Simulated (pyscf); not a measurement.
H₃C–N(CH₃)–Al(CH₃)–NH₂ + methane (CH₄) → H₃C–N(CH₃)–Al(CH₃)–CH₃ + ammonia (NH₃) (four-centre exchange; singlet surface; Al–N, C–H broken, Al–C, H–N formed). Structures and frequencies: ωB97X-D3(BJ)/def2-SVP in PySCF. Energies in kcal/mol from the separated reactants.

| level | barrier | reaction energy |
|---|---|---|
| ωB97X-D3(BJ)/def2-TZVP | 31.1 | +21.9 |
| r²SCAN/def2-TZVP | … | … |
| B3LYP-D3(BJ)/def2-TZVP | … | +22.7 |
| PBE0-D3(BJ)/def2-TZVP | 28.2 | +21.0 |
| ωB97M-D3(BJ)/def2-TZVP | 32.3 | +21.9 |
| HF/def2-TZVP | 50.6 | +25.0 |

Task: Some entries are withheld; supply them.

Result: 
- r²SCAN/def2-TZVP, barrier: 29.3
- r²SCAN/def2-TZVP, reaction energy: +22.5
- B3LYP-D3(BJ)/def2-TZVP, barrier: 32.6

The functionals in the table span 4.4 kcal/mol in this barrier, from PBE0-D3(BJ) to B3LYP-D3(BJ). On the product side the descent ends in an adduct with a Al–N contact (not fully relaxed), 23.0 kcal/mol under the separated species and 32.2 kcal/mol under the saddle at ωB97X-D3(BJ)/def2-TZVP. What is counted as broken (Al–N) persists as a longer contact in the product adduct; parting that adduct is a step of its own. At the saddle there is also a short Al–H contact that neither side keeps. H₃C–N(CH₃)–Al(CH₃)–CH₃ lies 12.1 kcal/mol over its isomer H₃C–CH₂–CH₂–Al(CH₃)–NH₂ (electronic energy, ωB97M-D3(BJ)/def2-TZVP). One saddle was located; it need not be the lowest between these sides.
